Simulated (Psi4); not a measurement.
# P3H3 (cyclo-(PH)3) at TPSS/jun-cc-pVTZ (density fitting, sweep point 8)

Aim: the vertical ionisation energy of P3H3 (cyclo-(PH)3) at TPSS/jun-cc-pVTZ (density fitting, sweep point 8), from 2 runs. 

The calculation is run with Psi4 1.11.

### 1 Starting point

P3H3: 6 atoms, total charge 0, spin state singlet. The coordinates come from a GFN2-xTB relaxation.

Bond lengths: P1–P2 2.199 Å, P1–P3 2.168 Å, P2–P3 2.168 Å, P1–H4 1.401 Å, P2–H5 1.401 Å, P3–H6 1.401 Å. Angles: P1–P2–P3 59.5°, P2–P1–P3 59.5°, P1–P3–P2 60.9°, P1–P2–H5 97.4°, P3–P2–H5 94.1°, P2–P1–H4 97.4°, P3–P1–H4 94.1°, P1–P3–H6 93.9°, P2–P3–H6 93.9°.

### 2 A single-point energy at TPSS/jun-cc-pVTZ (density fitting, sweep point 8)

File h3p3.dat:

```
memory 1600 mb

molecule m {
  0 1
  P      1.079820    -0.436260     0.558450
  P     -0.155940     1.281560    -0.039180
  P     -0.438170    -0.654020    -0.974030
  H      0.251790    -0.903660     1.587250
  H     -1.185550     1.094390     0.892150
  H      0.448060    -0.382020    -2.024650
  symmetry c1
}

set puream true
set scf_type df
set dft_radial_points 99
set dft_spherical_points 590

e_tot, wfn = energy("tpss/jun-cc-pVTZ", return_wfn=True)
```

Launch:

```
$ psi4 -n 1 h3p3.dat h3p3.out
```

h3p3.out:

```text
[...]
  Running in c1 symmetry.
[...]
  Nuclear repulsion =  199.171741553215043
[...]
  Multiplicity = 1
[...]
  Nalpha       = 24
  Nbeta        = 24
[...]
    Number of basis functions: 171
[...]
   @DF-RKS iter   1: -1025.82999614592950    4.84405e-02   3.32270e-03 ADIIS/DIIS
[...]
   @DF-RKS iter   9: -1025.98729934164248   -8.22859e-08   1.07775e-07 DIIS
[...]
    Orbital Energies [Eh]
    ---------------------
    Doubly Occupied:
       1A    -76.631078     2A    -76.631073     3A    -76.631026
       4A     -6.385427     5A     -6.385232     6A     -6.385192
       7A     -4.564780     8A     -4.564456     9A     -4.564404
      10A     -4.562897    11A     -4.562681    12A     -4.562562
      13A     -4.560658    14A     -4.560229    15A     -4.560153
      16A     -0.699014    17A     -0.528506    18A     -0.527145
      19A     -0.384286    20A     -0.350834    21A     -0.304211
      22A     -0.261009    23A     -0.249273    24A     -0.239666
[...]
  @DF-RKS Final Energy: -1025.98729934164248
   => Energetics <=
    Nuclear Repulsion Energy =            199.1717415532150426
    One-Electron Energy =               -1814.7049650884043785
    Two-Electron Energy =                 660.4822725728871546
    DFT Exchange-Correlation Energy =     -70.9363483793402736
    Empirical Dispersion Energy =           0.0000000000000000
    VV10 Nonlocal Energy =                  0.0000000000000000
    Total Energy =                      -1025.9872993416424833
[...]
 Multipole Moments:
 ------------------------------------------------------------------------------------
     Multipole            Electronic (a.u.)      Nuclear  (a.u.)        Total (a.u.)
 ------------------------------------------------------------------------------------
 L = 1.  Multiply by 2.5417464519 to convert [e a0] to [Debye]
 Dipole X            :          0.7541678           -0.9101347           -0.1559669
 Dipole Y            :          0.2901556           -0.3584380           -0.0682824
 Dipole Z            :         -0.7260017            0.8521392            0.1261375
 Magnitude           :                                                    0.2118934
[...]
```

Run time: 54 s. Hardware: 1 thread of Intel Xeon Platinum 8488C (Sapphire Rapids), shared host; peak memory 1.4 GiB.

### 3 The doublet cation, same level

File job.inp:

```
memory 1600 MB

molecule m {
  1 2
  P      1.079820    -0.436260     0.558450
  P     -0.155940     1.281560    -0.039180
  P     -0.438170    -0.654020    -0.974030
  H      0.251790    -0.903660     1.587250
  H     -1.185550     1.094390     0.892150
  H      0.448060    -0.382020    -2.024650
  units angstrom
  symmetry c1
}

set {
  reference            uks
  puream               true
  scf_type             df
  dft_radial_points    99
  dft_spherical_points 590
  maxiter              150
}

E, wfn = energy("tpss/jun-cc-pVTZ", return_wfn=True)
print_variables()
```

Launch:

```
$ psi4 -i job.inp -o job.out -n 1
```

job.out:

```text
[...]
  Running in c1 symmetry.
[...]
  Nuclear repulsion =  199.171741553215043
[...]
  Multiplicity = 2
[...]
  Nalpha       = 24
  Nbeta        = 23
[...]
    Number of basis functions: 171
[...]
   @DF-UKS iter   1: -1025.55948018991444    3.18956e-01   2.65012e-03 DIIS/ADIIS
[...]
   @DF-UKS iter  11: -1025.64331707431165   -1.91380e-07   6.72866e-07 DIIS
[...]
   @S^2 Observed:                7.582108645E-01
[...]
    Orbital Energies [Eh]
    ---------------------
    Alpha Occupied:
       1A    -76.884480     2A    -76.884457     3A    -76.868824
       4A     -6.636228     5A     -6.636172     6A     -6.621337
       7A     -4.816702     8A     -4.816599     9A     -4.814198
      10A     -4.813963    11A     -4.811462    12A     -4.811378
      13A     -4.802757    14A     -4.799352    15A     -4.794604
      16A     -0.933979    17A     -0.763754    18A     -0.754381
      19A     -0.612915    20A     -0.575595    21A     -0.533286
      22A     -0.491536    23A     -0.487625    24A     -0.471274
    Alpha Virtual:
      25A     -0.278282    26A     -0.254462    27A     -0.248118
[...]
  @DF-UKS Final Energy: -1025.64331707431165
   => Energetics <=
    Nuclear Repulsion Energy =            199.1717415532150426
    One-Electron Energy =               -1803.2466497178504596
    Two-Electron Energy =                 649.0756616003423005
    DFT Exchange-Correlation Energy =     -70.6440705100184942
    Empirical Dispersion Energy =           0.0000000000000000
    VV10 Nonlocal Energy =                  0.0000000000000000
    Total Energy =                      -1025.6433170743116534
[...]
 Multipole Moments:
 ------------------------------------------------------------------------------------
     Multipole            Electronic (a.u.)      Nuclear  (a.u.)        Total (a.u.)
 ------------------------------------------------------------------------------------
 L = 1.  Multiply by 2.5417464519 to convert [e a0] to [Debye]
 Dipole X            :          0.9040191           -0.9101347           -0.0061156
 Dipole Y            :          0.4617339           -0.3584380            0.1032959
 Dipole Z            :         -0.5419810            0.8521392            0.3101582
 Magnitude           :                                                    0.3269642
[...]
```

Wall time 100 s (1 thread of Intel Xeon Platinum 8488C (Sapphire Rapids), shared host); peak memory 1.4 GiB.

### 4 What came out

Level: TPSS/jun-cc-pVTZ (density fitting, sweep point 8).

| quantity | value |
| --- | --- |
| singlet P3H3: total energy | -1025.98730 Eh |
| singlet P3H3: dipole moment | 0.54 D |
| singlet P3H3: HOMO energy | -6.52 eV |
| singlet P3H3: LUMO energy | -1.42 eV |
| singlet P3H3: HOMO–LUMO gap | 5.10 eV |
| doublet cation: total energy | -1025.64332 Eh |
| doublet cation: HOMO energy (highest over α and β) | -12.55 eV |
| doublet cation: LUMO energy (lowest over α and β) | -12.21 eV |
| doublet cation: ⟨S²⟩ | 0.758 |
| vertical ionisation energy (to the doublet cation) | 9.360 eV |

Removing an electron at fixed nuclei costs 9.36 eV (216 kcal/mol). The negative HOMO energy of the first species, 6.52 eV, lies 2.84 eV below that difference.
